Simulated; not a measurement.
**Nudged elastic band run: C2H6Al**

Input:

```yaml
crystal:
  periodic: [false, false, false]
  atoms:
    - { symbol: C, position_ang: [-0.490971, 0.615397, -0.568271] }
    - { symbol: C, position_ang: [0.638765, -0.365324, -0.257516] }
    - { symbol: Al, position_ang: [0.596263, -1.167575, 1.552753] }
    - { symbol: H, position_ang: [-1.474034, 0.139999, -0.493133] }
    - { symbol: H, position_ang: [-0.409742, 1.029045, -1.579772] }
    - { symbol: H, position_ang: [-0.496725, 1.461165, 0.126352] }
    - { symbol: H, position_ang: [0.653314, -1.18537, -0.988488] }
    - { symbol: H, position_ang: [1.616981, 0.121693, -0.376473] }
    - { symbol: H, position_ang: [-0.545251, -0.69533, 2.567447] }
magnetization:
  spin_polarized: true
  initial_magnetization: 1
basis:
  gaussian: { orbitals: def2-SVP }
hamiltonian:
  xc: { name: BHLYP }
  dispersion: d4
neb:
  order_check: false
  images: 8
  f_tol: 0.05
  max_iterations: 60
  climbing: false
  final_atoms:
    - { symbol: C, position_ang: [-0.51244214, 0.7382509, -0.81237734] }
    - { symbol: C, position_ang: [0.35230401, -0.24149243, -0.02828454] }
    - { symbol: Al, position_ang: [-0.14227496, -0.71011527, 1.82582775] }
    - { symbol: H, position_ang: [-1.54031465, 0.37663776, -0.91523691] }
    - { symbol: H, position_ang: [-0.12867002, 0.91144308, -1.82346341] }
    - { symbol: H, position_ang: [-0.56867755, 1.71284807, -0.31753519] }
    - { symbol: H, position_ang: [0.426844, -1.20375779, -0.55722931] }
    - { symbol: H, position_ang: [1.39003897, 0.11977968, 0.03419053] }
    - { symbol: H, position_ang: [0.81179234, -1.74989399, 2.57700743] }
  initial_path:
    images:
      - { positions_ang: [[-0.490971, 0.615397, -0.568271], [0.638765, -0.365324, -0.257516], [0.596263, -1.167575, 1.552753], [-1.474034, 0.139999, -0.493133], [-0.409742, 1.029045, -1.579772], [-0.496725, 1.461165, 0.126352], [0.653314, -1.18537, -0.988488], [1.616981, 0.121693, -0.376473], [-0.545251, -0.69533, 2.567447]] }
      - { positions_ang: [[-0.49186686, 0.60293115, -0.57780465], [0.62120839, -0.3689767, -0.26017606], [0.49468928, -1.20142282, 1.52624577], [-1.46537256, 0.12734324, -0.54763898], [-0.38224902, 1.04569432, -1.58467595], [-0.52932094, 1.44601657, 0.13494276], [0.66131168, -1.17413976, -1.00530426], [1.6053615, 0.13503157, -0.32838133], [-0.42516148, -0.65877757, 2.62569169]] }
      - { positions_ang: [[-0.49276271, 0.5904653, -0.5873383], [0.60365178, -0.37262939, -0.26283612], [0.39311555, -1.23527065, 1.49973853], [-1.45671111, 0.11468747, -0.60214495], [-0.35475604, 1.06234364, -1.58957989], [-0.56191687, 1.43086814, 0.14353352], [0.66930936, -1.16290952, -1.02212051], [1.59374201, 0.14837014, -0.28028965], [-0.30507196, -0.62222513, 2.68393638]] }
      - { positions_ang: [[-0.49365857, 0.57799945, -0.59687195], [0.58609516, -0.37628209, -0.26549618], [0.29154183, -1.26911847, 1.4732313], [-1.44804967, 0.10203171, -0.65665093], [-0.32726305, 1.07899297, -1.59448384], [-0.59451281, 1.4157197, 0.15212429], [0.67730704, -1.15167928, -1.03893677], [1.58212251, 0.16170871, -0.23219798], [-0.18498245, -0.5856727, 2.74218106]] }
      - { positions_ang: [[-0.49455442, 0.5655336, -0.6064056], [0.56853855, -0.37993479, -0.26815624], [0.1899681, -1.3029663, 1.44672406], [-1.43938822, 0.08937595, -0.71115691], [-0.29977007, 1.09564229, -1.59938779], [-0.62710874, 1.40057127, 0.16071505], [0.68530472, -1.14044903, -1.05575303], [1.57050302, 0.17504728, -0.18410631], [-0.06489293, -0.54912027, 2.80042575]] }
      - { positions_ang: [[-0.4969401, 0.57918403, -0.63352852], [0.53670955, -0.36617572, -0.24268607], [0.10790833, -1.25213744, 1.4770657], [-1.44675274, 0.11566914, -0.75805734], [-0.26853985, 1.08257541, -1.62646461], [-0.63510347, 1.42853606, 0.11139425], [0.66014138, -1.14249212, -1.0078354], [1.54528724, 0.17483469, -0.13847702], [0.08588967, -0.66629404, 2.80148802]] }
      - { positions_ang: [[-0.50081561, 0.61895075, -0.67824073], [0.49060817, -0.3350049, -0.18908569], [0.04536251, -1.1166319, 1.56425621], [-1.47014322, 0.1809113, -0.79735223], [-0.23357239, 1.03979233, -1.67571431], [-0.61849699, 1.49961406, 0.00416189], [0.60181704, -1.15780854, -0.89518388], [1.50647517, 0.16107093, -0.09531014], [0.26736533, -0.93719403, 2.74536787]] }
      - { positions_ang: [[-0.50469112, 0.65871747, -0.72295293], [0.44450678, -0.30383408, -0.13548531], [-0.01718331, -0.98112635, 1.65144673], [-1.49353369, 0.24615345, -0.83664713], [-0.19860494, 0.99700924, -1.72496401], [-0.60189051, 1.57069206, -0.10307047], [0.54349269, -1.17312496, -0.78253235], [1.4676631, 0.14730718, -0.05214325], [0.448841, -1.20809402, 2.68924773]] }
      - { positions_ang: [[-0.50856663, 0.69848419, -0.76766513], [0.39840539, -0.27266325, -0.08188492], [-0.07972914, -0.84562081, 1.73863724], [-1.51692417, 0.3113956, -0.87594202], [-0.16363748, 0.95422616, -1.77421371], [-0.58528403, 1.64177007, -0.21030283], [0.48516834, -1.18844137, -0.66988083], [1.42885103, 0.13354343, -0.00897636], [0.63031667, -1.47899401, 2.63312758]] }
      - { positions_ang: [[-0.51244214, 0.7382509, -0.81237734], [0.35230401, -0.24149243, -0.02828454], [-0.14227496, -0.71011527, 1.82582775], [-1.54031465, 0.37663776, -0.91523691], [-0.12867002, 0.91144308, -1.82346341], [-0.56867755, 1.71284807, -0.31753519], [0.426844, -1.20375779, -0.55722931], [1.39003897, 0.11977968, 0.03419053], [0.81179234, -1.74989399, 2.57700743]] }
```

Launched with:

```bash
$ dft run input.yaml --threads 2 --pin off --max-ram 3072MiB --backend cpu --events-out ev --progress --plain --runs-dir out
```

Output, in part (warnings, iteration lines, the closing report on the highest movable image, with atoms numbered from 0):

```
NEB end point (image 0): max|allowed force component| = 1.425e-2 eV/Å (the criterion of neb.relax_end_points is 1.000e-2)
NEB end point (image 9): max|allowed force component| = 2.429e-3 eV/Å (the criterion of neb.relax_end_points is 1.000e-2)
NEB iter   1: max|band force component| = 1.292e1 eV/Å  barrier→ = 2.5858 eV  barrier← = 2.6041 eV  Δτ_max = 0.1978 Å  (331 SCF iters)
NEB iter   2: max|band force component| = 4.883e0 eV/Å  barrier→ = 0.7069 eV  barrier← = 0.7251 eV  Δτ_max = 0.1946 Å  (264 SCF iters)
NEB iter   3: max|band force component| = 1.998e0 eV/Å  barrier→ = 0.1877 eV  barrier← = 0.2059 eV  Δτ_max = 0.1130 Å  (264 SCF iters)
NEB iter   4: max|band force component| = 6.504e-1 eV/Å  barrier→ = 0.0359 eV  barrier← = 0.0542 eV  Δτ_max = 0.0479 Å  (262 SCF iters)
NEB iter   5: max|band force component| = 1.682e-1 eV/Å  barrier→ = 0.0290 eV  barrier← = 0.0473 eV  Δτ_max = 0.0357 Å  (259 SCF iters)
NEB iter   6: max|band force component| = 7.219e-2 eV/Å  barrier→ = 0.0274 eV  barrier← = 0.0456 eV  Δτ_max = 0.0248 Å  (241 SCF iters)
NEB iter   7: max|band force component| = 4.800e-2 eV/Å  barrier→ = 0.0270 eV  barrier← = 0.0453 eV  Δτ_max = 0.0000 Å  (450 SCF iters)
Total energy: -8762.35012667 eV, -322.0104278209 hartree
Atom 0 at    -0.533414     0.639140    -0.726016 Å, force     0.005017     0.012137    -0.003034 eV/Å
Atom 1 at     0.475679    -0.368531    -0.170456 Å, force     0.005962     0.006745     0.009184 eV/Å
Atom 2 at    -0.089667    -1.275414     1.500786 Å, force     0.006894     0.000664     0.010905 eV/Å
Atom 3 at    -1.490361     0.166057    -0.969219 Å, force    -0.001003    -0.002573     0.000555 eV/Å
Atom 4 at    -0.170733     1.115378    -1.643293 Å, force     0.000803    -0.003140     0.004659 eV/Å
Atom 5 at    -0.743767     1.445376    -0.014932 Å, force    -0.003698    -0.005419     0.001982 eV/Å
Atom 6 at     0.693025    -1.128054    -0.930956 Å, force    -0.002305    -0.005042    -0.006463 eV/Å
Atom 7 at     1.429259     0.132940     0.043252 Å, force    -0.003757    -0.004406    -0.004087 eV/Å
Atom 8 at     0.518578    -0.773190     2.893732 Å, force    -0.007912     0.001033    -0.013701 eV/Å
Dipole moment:    -0.005632    -0.010163    -0.139616 e Å
```

It converged. No image climbed, so the highest image needn't sit at the top of the path.

Final band (atoms are numbered from 1 in the order of the input):

```csv
image,path coordinate (Å),energy (kcal/mol),dihedral H7–C2–Al3–H9 (°)
0,0.00,0.0,-127
1,0.36,0.0,-147
2,0.72,0.0,-166
3,1.07,0.2,174
4,1.43,0.4,154
5,1.79,0.6,135
6,2.15,0.5,116
7,2.51,0.2,96
8,2.86,-0.2,76
9,3.22,-0.4,55
```

Time of the run: 97 s on 2 threads of Intel(R) Xeon(R) Platinum 8488C (Sapphire Rapids), on a shared host, peak memory 0.2 GiB.
